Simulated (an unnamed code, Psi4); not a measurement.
Species: H3BPO2 (charge 0, doublet). SMILES: OB(P)[O]
Geometry: optimised at B3LYP-D3(BJ)/def2-TZVP (unnamed code).

Wanted: enthalpy of formation at 298 K, in kcal/mol. Terms: no dispersion term unless named; no spin-orbit coupling; 6-31G* and kin with 6d, 5d where marked; open shells spin-unrestricted; non-relativistic. Ab initio and DFT rows: single points at B3LYP-D3(BJ) geometries (unnamed code), with unscaled harmonic terms from B3LYP/6-31G* (unnamed code) at its own minima, enthalpies of formation by atomisation with measured atoms.

```tsv
species	coefficient	E at wB97X-D/6-31G* (Psi4), Eh	E at PBE0/def2-TZVPD (unnamed code), Eh	H(298 K) - E, kcal/mol
[O]B(O)P	+1	-518.40329	-518.25707	28.28
B atom	-1	-24.64204	-24.61833	-
H atom	-3	-0.50061	-0.50104	-
O atom	-2	-75.03624	-75.01925	-
P atom	-1	-341.23210	-341.13519	-
```

The atoms take no thermal term, since their enthalpies of formation at 0 K are used: the result is the sum of coefficient times E, plus the molecule's thermal term, plus number times (enthalpy of formation minus H(298) - H(0)) over the atoms. Measured values of the atoms (G2/97 table in ASE), kcal/mol:

```json
[
 {"atom": "B", "number": "1", "enthalpy of formation of the gas at 0 K": "136.20", "H(298) - H(0) of the element's standard state": "0.29"},
 {"atom": "H", "number": "3", "enthalpy of formation of the gas at 0 K": "51.63", "H(298) - H(0) of the element's standard state": "1.01"},
 {"atom": "O", "number": "2", "enthalpy of formation of the gas at 0 K": "58.99", "H(298) - H(0) of the element's standard state": "1.04"},
 {"atom": "P", "number": "1", "enthalpy of formation of the gas at 0 K": "75.42", "H(298) - H(0) of the element's standard state": "1.28"}
]
```

 1 Eh = 627.5095 kcal/mol.

Problem. Compute it at each level from the table.

Solution. 
- wB97X-D/6-31G*: the sum of coefficient times E is -0.95484 Eh, or -599.17 kcal/mol; the thermal terms add 28.28; the atoms' measured terms add 477.81. Result: -93.1 kcal/mol.
- PBE0/def2-TZVPD: the sum of coefficient times E is -0.96193 Eh, or -603.62 kcal/mol; the thermal terms add 28.28; the atoms' measured terms add 477.81. Result: -97.5 kcal/mol.
